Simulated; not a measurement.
For 1T (CdI2-type) ZrTe2, PBEsol+SOC (plane waves, PAW) gives:

```
Quantity                           Value
------------------------------  --------
equilibrium lattice constant a   3.872 Å
c axis length                    6.594 Å
bulk modulus                    29.9 GPa
```

### Question
What does r²SCAN+rVV10 (plane waves, PAW) give for the same quantities?

### Answer

- lattice constant a: 3.991 Å (rises by 3.1 %)
- lattice parameter c: 6.718 Å (grows by 1.9 %)
- bulk modulus: 24.8 GPa (drops by 17 %)

Changes are worked out from the printed values.

Unless a cell is named, each level is at its own relaxed cell (PBEsol+SOC 28.54, r²SCAN+rVV10 30.89 Å³/atom).

Caveats: the cell comes from a level without a dispersion term, which matters for the spacing of layers, chains or molecules (PBEsol+SOC); the relaxation could not lower the start's symmetry, so the cell can be a saddle point above a distorted one (PBEsol+SOC, r²SCAN+rVV10). The program's density-functional and Hartree–Fock values are scalar-relativistic unless marked +SOC, with PAW data made under PBE.
